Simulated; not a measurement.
**UB2PLYP/cc-pVTZ run of [CF2]+ (SMILES F[C+]F)**

Aim: the vertical doublet–quartet gap of [CF2]+ at UB2PLYP/cc-pVTZ, from 2 runs. 

The results are computed with an electronic-structure code.

1 further run of the same task is left out (set aside as unsound or not needed).

## Step 1: The system as given

The species is [CF2]+ (3 atoms), meant as a doublet with charge +1. SMILES: `F[C+]F`. The shape is that of a PBE0-D4/def2-TZVP optimisation.

Bond lengths: F1–C2 1.214 Å, C2–F3 1.214 Å. Angles: F1–C2–F3 124.6°.

## Step 2: A single-point energy at UB2PLYP/cc-pVTZ

Input file job.yaml:

```yaml
crystal:
  periodic: [false, false, false]
  atoms:
    - symbol: F
      position_ang: [0.379110, 0.972980, 0.316190]
    - symbol: C
      position_ang: [0.275710, -0.221360, 0.127270]
    - symbol: F
      position_ang: [-0.654830, -0.751620, -0.443470]
basis:
  gaussian:
    orbitals: cc-pVTZ
total_charge: 1
correlation:
  frozen_orbitals: {C: 1, F: 1}
hamiltonian:
  xc: {name: B2PLYP}
output: {orbitals: {seedname: orbitals}}
accuracy: high
magnetization:
  spin_polarized: true
  initial_magnetization: 1
```

On the command line:

```
dft run job.yaml --threads 1 --pin off --max-ram 3480MiB --events-out events.jsonl --progress --plain --runs-dir runs
```

Log:

```text
Warning: RAYON_NUM_THREADS=1 ignored (pool sized by the plan → 1); use --threads N
Functional definition: B2PLYP
  name "B2PLYP"
  parameter a = 0.53
  parameter c = 0.27
  exchange = (1 - a)*b88_x + a*exact_x
  correlation = (1 - c)*lyp_c + c*(mp2_os + mp2_ss)
1443 factors; integrals over basis functions are off by at most 3.3e-9 eV
mean field evaluation 1: about -6445.1434 eV, gradient 4.6e1 eV
mean field evaluation 2: about -6445.1935 eV, gradient 4.6e1 eV
mean field evaluation 4: about -6450.4976 eV, gradient 3.0e0 eV
mean field evaluation 8: about -6450.5511 eV, gradient 2.6e-1 eV
mean field evaluation 16: about -6450.5521 eV, gradient 4.3e-4 eV
mean field -6450.55214805 eV, -237.0534190995 hartree, gradient 1.4e-8 eV, S^2 0.753895; 0 other end points of the search recorded, 0 dependent functions left out
3 core orbitals not correlated: weight in the atoms' cores, before any rotation towards them, 1.000 or more for the frozen orbitals, at most 0.000 for the correlated occupied ones
reference -6450.55216189 eV, -237.0534196081 hartree; 9, 8 occupied and 78, 79 virtual orbitals, 1443 factors
second order -19.76696498 eV of doubles, -0.00000000 eV of singles
Total energy: -6455.88924243 eV, -237.2495537005 hartree
```

Wall time 6 s (1 thread of Arm Neoverse V1, shared host); peak memory 0.24 GiB.

## Step 3: The quartet at the same level

Input file in.yaml:

```yaml
crystal:
  periodic: [false, false, false]
  atoms:
    - {symbol: F, position_ang: [0.379110, 0.972980, 0.316190]}
    - {symbol: C, position_ang: [0.275710, -0.221360, 0.127270]}
    - {symbol: F, position_ang: [-0.654830, -0.751620, -0.443470]}
basis:
  gaussian: {orbitals: cc-pVTZ}
accuracy: high
magnetization: {spin_polarized: true, initial_magnetization: 3}
output: {orbitals: {seedname: orbitals}}
hamiltonian: {xc: {name: B2PLYP}}
total_charge: 1
correlation: {frozen_orbitals: {C: 1, F: 1}}
```

On the command line:

```
dft run in.yaml --threads 1 --pin off --max-ram 3480MiB --events-out events.jsonl --progress --plain --runs-dir runs
```

Log:

```text
Warning: RAYON_NUM_THREADS=1 ignored (pool sized by the plan → 1); use --threads N
[... 6 set-up lines as earlier in the session ...]
1443 factors; integrals over basis functions are off by at most 3.3e-9 eV
mean field evaluation 1: about -6440.5307 eV, gradient 2.4e1 eV
mean field evaluation 2: about -6440.6260 eV, gradient 2.4e1 eV
mean field evaluation 4: about -6442.2243 eV, gradient 3.0e0 eV
mean field evaluation 8: about -6442.2703 eV, gradient 5.6e-2 eV
mean field evaluation 16: about -6442.2703 eV, gradient 1.6e-4 eV
mean field evaluation 32: about -6442.2703 eV, gradient 2.2e-7 eV
mean field evaluation 64: about -6442.2526 eV, gradient 4.3e-1 eV
mean field -6442.27029445 eV, -236.7490665933 hartree, gradient 3.2e-8 eV, S^2 3.768238; 4 other end points of the search recorded, 0 dependent functions left out
3 core orbitals not correlated: weight in the atoms' cores, before any rotation towards them, 1.000 or more for the frozen orbitals, at most 0.000 for the correlated occupied ones
reference -6442.27030954 eV, -236.7490671480 hartree; 10, 7 occupied and 77, 80 virtual orbitals, 1443 factors
second order -18.64426553 eV of doubles, -0.00000000 eV of singles
Total energy: -6447.30426123 eV, -236.9340614605 hartree
```

It took 16 s on 1 thread of Arm Neoverse V1, shared host; peak memory 0.25 GiB.

## Step 4: Outcome

Level: UB2PLYP/cc-pVTZ, 3 core orbitals frozen.

```
                                                         quantity          value
                                            doublet: total energy  -237.24955 Eh
doublet: HOMO energy (SCF part's orbitals) (highest over α and β)      -21.20 eV
 doublet: LUMO energy (SCF part's orbitals) (lowest over α and β)      -11.41 eV
                                                    doublet: ⟨S²⟩          0.754
                                            quartet: total energy  -236.93406 Eh
quartet: HOMO energy (SCF part's orbitals) (highest over α and β)      -16.50 eV
                                                    quartet: ⟨S²⟩          3.768
                 vertical energy of the quartet above the doublet       8.585 eV
```

What this shows: At this shape the quartet lies 8.58 eV (828 kJ/mol) above the doublet.
